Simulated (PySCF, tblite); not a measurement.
# Nitrogen diatomic (N2): isotopologues and vibrational averages

How do isotopes change the rotational constants and shieldings of Nitrogen diatomic (N2) (`N#N`)?

Computed with tblite 0.8.0 (tight binding) and PySCF 2.14.0 (DFT, with response routines of our own); each step states its level. Atoms count from 0 throughout.

## 1. The molecule as given

2 atoms, charge 0, multiplicity 1; geometry from: force field or distance geometry start.

Bonds of the start (Å): N0–N1 1.17.

## 2. GFN2-xTB relaxation, lowest of a short conformer search

The job: settings as JSON, then the geometry in Å.

```
{"job": {"xc": "GFN2-xTB", "basis": "xTB", "kind": "relax"}, "charge": 0, "multiplicity": 1}
N      0.587600    -0.012200    -0.010600
N     -0.576500     0.017300    -0.046000
```

Command:

```console
> OMP_NUM_THREADS=1 python ens_run.py task.json out
```

This one command runs the whole study; its stages follow in the order run.

What it wrote:

```text
step      E/eV     max force
  0    -156.55484    7.984
  1    -153.78811   46.482
  2    -156.76628    4.508
  3    -156.82550    2.326
  4    -156.84430    0.340
  5    -156.84467    0.021
  6    -156.84467    0.000
```

Relaxing gained 0.290 eV and moved the atoms by 0.03 Å on average (rms).

## 3. Tight optimisation and Hessian

The job: settings as JSON, then the geometry in Å.

```
{"job": {"xc": "B3LYP", "basis": "pcSseg-2", "grid": 2, "temperatures": [100, 350], "kind": "geom"}, "charge": 0, "multiplicity": 1}
N      0.554193    -0.011388    -0.011580
N     -0.543166     0.016461    -0.045014
```

What it wrote:

```text
step   0  E = -2981.6153338 eV  max force = 1.10299
step   1  E = -2981.6194175 eV  max force = 0.01920
step   2  E = -2981.6194187 eV  max force = 0.00050
step   3  E = -2981.6194187 eV  max force = 0.00050
step   4  E = -2981.6194187 eV  max force = 0.00008
harmonic wavenumbers (cm-1): 2449.4
```

Wall time 12 s (1 thread of Intel Xeon Platinum 8488C, shared host); peak memory 0.38 GiB.

## 4. Displacements along the modes, parent

The job: settings as JSON, then the geometry in Å.

```
{"job": {"xc": "B3LYP", "basis": "pcSseg-2", "grid": 2, "temperatures": [100, 350], "kind": "vib", "mass_numbers": [14, 14]}, "charge": 0, "multiplicity": 1}
N      0.550528    -0.011295    -0.011692
N     -0.539500     0.016368    -0.044902
```

What it wrote:

```text
mode    cm-1    km/mol   phi_rrr   E(+)/cm-1  E(-)/cm-1
  1   2449.35     0.00     773.9     469.71     414.04
```

Wall time 2.2 s (1 thread of Intel Xeon Platinum 8488C, shared host); peak memory 0.39 GiB.

## 5. Displacements along the modes, 15N at atom 0

The job: settings as JSON, then the geometry in Å.

```
{"job": {"xc": "B3LYP", "basis": "pcSseg-2", "grid": 2, "temperatures": [100, 350], "kind": "vib", "mass_numbers": [15, 14]}, "charge": 0, "multiplicity": 1}
N      0.550528    -0.011295    -0.011692
N     -0.539500     0.016368    -0.044902
```

What it wrote:

```text
mode    cm-1    km/mol   phi_rrr   E(+)/cm-1  E(-)/cm-1
  1   2408.31     0.00     754.5     461.59     407.32
```

It took 2.2 s on 1 thread of Intel Xeon Platinum 8488C, shared host; peak memory 0.39 GiB.

## 6. Displacements along the modes, 15N at atom 0, 15N at atom 1

The job: settings as JSON, then the geometry in Å.

```
{"job": {"xc": "B3LYP", "basis": "pcSseg-2", "grid": 2, "temperatures": [100, 350], "kind": "vib", "mass_numbers": [15, 15]}, "charge": 0, "multiplicity": 1}
N      0.550528    -0.011295    -0.011692
N     -0.539500     0.016368    -0.044902
```

What it wrote:

```text
mode    cm-1    km/mol   phi_rrr   E(+)/cm-1  E(-)/cm-1
  1   2366.55     0.00    -735.0     400.47     453.34
```

Run time: 2.2 s. Hardware: 1 thread of Intel Xeon Platinum 8488C, shared host; peak memory 0.39 GiB.

## 7. Vibrational averages by isotopologue

The job: settings as JSON, then the geometry in Å.

```
{"job": {"xc": "B3LYP", "basis": "pcSseg-2", "grid": 2, "temperatures": [100, 350], "kind": "iso"}, "charge": 0, "multiplicity": 1}
N      0.550528    -0.011295    -0.011692
N     -0.539500     0.016368    -0.044902
```

What it wrote:

```text
parent
  Be/MHz None 60654.91 60654.91
  B0/MHz None 60415.73 60415.73
  ZPE/cm-1 1224.7
  <sigma>(0 K)/ppm -92.785 -92.785
15N at atom 0
  Be/MHz None 58639.09 58639.09
  B0/MHz None 58411.747 58411.747
  ZPE/cm-1 1204.2
  <sigma>(0 K)/ppm -92.714 -92.714
15N at atom 0, 15N at atom 1
  Be/MHz None 56623.269 56623.269
  B0/MHz None 56407.562 56407.562
  ZPE/cm-1 1183.3
  <sigma>(0 K)/ppm -92.641 -92.641
```

Rotational constants (MHz) at equilibrium and in the ground state:

```csv
isotopologue,Be,B0,zero-point change (cm⁻¹)
parent,60654.9,60415.7,0.0
15N at atom 0,58639.1,58411.7,-20.5
"15N at atom 0, 15N at atom 1",56623.3,56407.6,-41.4
```

Shieldings of the first species (ppm): at equilibrium, the vibrational parts at 0 K, and the averages:

```csv
atom,equilibrium,anharmonic,harmonic,0 K,100 K,350 K
N0,-88.52,-3.09,-1.17,-92.79,-92.88,-93.10
N1,-88.52,-3.09,-1.17,-92.79,-92.88,-93.10
```

Isotope effects on the shieldings at 0 K (ppb; positive means more shielded):

```csv
atom,15N at atom 0,"15N at atom 0, 15N at atom 1"
N0,72,144
N1,72,144
```

## 8. Tight optimisation and Hessian, xc HF; basis aug-pcSseg-1

The job: settings as JSON, then the geometry in Å.

```
{"job": {"xc": "HF", "basis": "aug-pcSseg-1", "grid": 2, "temperatures": [100, 350], "j": false, "kind": "geom"}, "charge": 0, "multiplicity": 1}
N      0.554193    -0.011388    -0.011580
N     -0.543166     0.016461    -0.045014
```

What it wrote:

```text
step   0  E = -2964.1449382 eV  max force = 4.34445
step   1  E = -2964.1983904 eV  max force = 0.74618
step   2  E = -2964.1998082 eV  max force = 0.06198
step   3  E = -2964.1998183 eV  max force = 0.00079
step   4  E = -2964.1998183 eV  max force = 0.00079
step   5  E = -2964.1998183 eV  max force = 0.00000
harmonic wavenumbers (cm-1): 2730.8
```

Run time: 2.4 s. Hardware: 1 thread of Intel Xeon Platinum 8488C, shared host; peak memory 0.28 GiB.

## 9. Displacements along the modes, xc HF; basis aug-pcSseg-1; parent

The job: settings as JSON, then the geometry in Å.

```
{"job": {"xc": "HF", "basis": "aug-pcSseg-1", "grid": 2, "temperatures": [100, 350], "j": false, "kind": "vib", "mass_numbers": [14, 14]}, "charge": 0, "multiplicity": 1}
N      0.541920    -0.011077    -0.011954
N     -0.530892     0.016150    -0.044640
```

What it wrote:

```text
mode    cm-1    km/mol   phi_rrr   E(+)/cm-1  E(-)/cm-1
  1   2730.76     0.00    -764.5     464.95     519.96
```

Run time: 0.39 s. Hardware: 1 thread of Intel Xeon Platinum 8488C, shared host; peak memory 0.28 GiB.

## 10. Displacements along the modes, xc HF; basis aug-pcSseg-1; 15N at atom 0

The job: settings as JSON, then the geometry in Å.

```
{"job": {"xc": "HF", "basis": "aug-pcSseg-1", "grid": 2, "temperatures": [100, 350], "j": false, "kind": "vib", "mass_numbers": [15, 14]}, "charge": 0, "multiplicity": 1}
N      0.541920    -0.011077    -0.011954
N     -0.530892     0.016150    -0.044640
```

What it wrote:

```text
mode    cm-1    km/mol   phi_rrr   E(+)/cm-1  E(-)/cm-1
  1   2685.00     0.00    -745.3     457.37     511.00
```

Run time: 0.39 s. Hardware: 1 thread of Intel Xeon Platinum 8488C, shared host; peak memory 0.28 GiB.

## 11. Vibrational averages by isotopologue, second settings

The job: settings as JSON, then the geometry in Å.

```
{"job": {"xc": "HF", "basis": "aug-pcSseg-1", "grid": 2, "temperatures": [100, 350], "j": false, "kind": "iso"}, "charge": 0, "multiplicity": 1}
N      0.541920    -0.011077    -0.011954
N     -0.530892     0.016150    -0.044640
```

What it wrote:

```text
parent
  Be/MHz None 62617.329 62617.329
  B0/MHz None 62418.203 62418.203
  ZPE/cm-1 1365.4
  <sigma>(0 K)/ppm -91.117 -91.117
15N at atom 0
  Be/MHz None 60536.289 60536.289
  B0/MHz None 60347.025 60347.025
  ZPE/cm-1 1342.5
  <sigma>(0 K)/ppm -91.035 -91.035
```

Wall time 3.5 s (1 thread of Intel Xeon Platinum 8488C, shared host); peak memory 0.39 GiB. This counts the runs that the step sums up.

Rotational constants (MHz) at equilibrium and in the ground state:

```csv
isotopologue,Be,B0,zero-point change (cm⁻¹)
parent,62617.3,62418.2,0.0
15N at atom 0,60536.3,60347.0,-22.9
```

Shieldings of the first species (ppm): at equilibrium, the vibrational parts at 0 K, and the averages:

```csv
atom,equilibrium,anharmonic,harmonic,0 K,100 K,350 K
N0,-86.27,-2.99,-1.85,-91.12,-91.20,-91.41
N1,-86.27,-2.99,-1.85,-91.12,-91.20,-91.41
```

Isotope effects on the shieldings at 0 K (ppb; positive means more shielded):

```csv
atom,15N at atom 0
N0,82
N1,82
```

## 12. What came out

```
                  quantity        value
               point group          D∞h
   B0 of the first species  60415.7 MHz
         zero-point energy    1225 cm⁻¹
zero-point change of σ(N0)    -4.26 ppm
```

**Reading.** Zero-point motion changes the shielding of N0, N1 most, by -4.26 ppm. The largest secondary isotope effect is 72 ppb on N1, 1 bond from the change (15N at atom 0).
